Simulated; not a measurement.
Program: an electronic-structure code.

Input file:

```yaml
crystal:
  periodic: [false, false, false]
  atoms:
    - { symbol: B, position_ang: [-0.012777, -0.009758, -0.333359] }
    - { symbol: H, position_ang: [-0.162137, 0.002772, 0.864164] }
    - { symbol: H, position_ang: [1.095537, 0.027152, -0.811473] }
    - { symbol: H, position_ang: [-0.975075, -0.059973, -1.059999] }
    - { symbol: "N", position_ang: [-0.314372, 0.257345, 3.541616] }
    - { symbol: H, position_ang: [-0.290084, -0.753376, 3.757553] }
    - { symbol: H, position_ang: [0.658907, 0.535838, 3.751497] }
magnetization:
  spin_polarized: true
  initial_magnetization: 1
basis:
  gaussian: { orbitals: def2-SVP }
hamiltonian:
  xc: pbe0
  dispersion: d4
neb:
  order_check: false
  images: 8
  f_tol: 0.05
  max_iterations: 8
  climbing: false
  final_atoms:
    - { symbol: H, position_ang: [0.17496428, 0.85387273, 2.42099998] }
    - { symbol: H, position_ang: [-0.72251551, -0.52464913, 2.50180526] }
    - { symbol: "N", position_ang: [0.07412336, -0.09257909, 2.03206948] }
    - { symbol: H, position_ang: [-1.21485885, 0.30997338, 0.1364314] }
    - { symbol: H, position_ang: [0.90360037, 0.19631657, -0.12312225] }
    - { symbol: H, position_ang: [0.90762728, -0.61613526, 2.30234185] }
    - { symbol: B, position_ang: [-0.12294194, -0.1267992, 0.43947328] }
  initial_path: idpp
```

Command:

```bash
$ dft run input.yaml --threads 2 --pin off --max-ram 3072MiB --backend cpu --events-out ev --progress --plain --runs-dir out
```

Problem. What happens when this is run?

Solution. The input was rejected before any iteration.

```
Error: 4 input errors — fix all and re-run
  1. invalid value for `neb.final_atoms`: atom 0 is H but atom 0 of crystal.atoms is B — the final endpoint must list the same atoms in the same order
  2. invalid value for `neb.final_atoms`: atom 2 is N but atom 2 of crystal.atoms is H — the final endpoint must list the same atoms in the same order
  3. invalid value for `neb.final_atoms`: atom 4 is H but atom 4 of crystal.atoms is N — the final endpoint must list the same atoms in the same order
  4. invalid value for `neb.final_atoms`: atom 6 is B but atom 6 of crystal.atoms is H — the final endpoint must list the same atoms in the same order
```

Timing: the PBE0-D4/def2-SVP path search behind this (7 atoms in its input) lasted 0.03 s of wall time on 2 threads of Arm Neoverse V1. The host was shared, so the time is rough. The program was a development build.
